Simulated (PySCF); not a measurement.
Isomers of C4H8O, one conformer each; single-point electronic energies without zero-point terms and without any empirical dispersion term.

All values: wB97X-D/pcSseg-2 (PySCF, non-relativistic), each on one gas-phase PBE0-D3(BJ)/def2-TZVP geometry that isn't relaxed in the solvent. The solvent is an IEF-PCM continuum (van der Waals radii × 1.2). Only the electrostatic response of the medium enters.

```tsv
isomer	relative energy, gas (kcal/mol)	dipole (D)
butanal, `CCCC=O`	0.0	2.75
ethyl vinyl ether, `C=COCC`	16.0	1.01
```

Problem. How do the relative energies look in chloroform (ε = 4.711)?

Solution. 
| isomer | relative energy, solvent (kcal/mol) | E(solvent) − E(gas) (kcal/mol) | dipole in solvent (D) |
| --- | --- | --- | --- |
| butanal, `CCCC=O` | 0.0 | -3.6 | 3.40 |
| ethyl vinyl ether, `C=COCC` | 17.5 | -2.2 | 1.23 |

The order is unchanged. Conformers: `[CH3:1][CH2:2][CH2:3][CH:4]=[O:5]` with C1–C2–C3–C4 180°, C2–C3–C4–O5 0°; `[CH2:1]=[CH:2][O:3][CH2:4][CH3:5]` with C1–C2–O3–C4 0°, C2–O3–C4–C5 179°. butanal, `CCCC=O` gains most from the continuum, and it has the largest gas-phase dipole. The gains span 1.4 kcal/mol, the gas-phase energies 16.0 kcal/mol.

Cost: 4 timed runs behind this (wB97X-D/pcSseg-2 NMR shielding; inputs of 13 atoms) took 87 s to 2.5 min of wall time each, on 2 threads of Intel Xeon at 2.5 GHz. The hosts were shared with other jobs, which can slow a run.
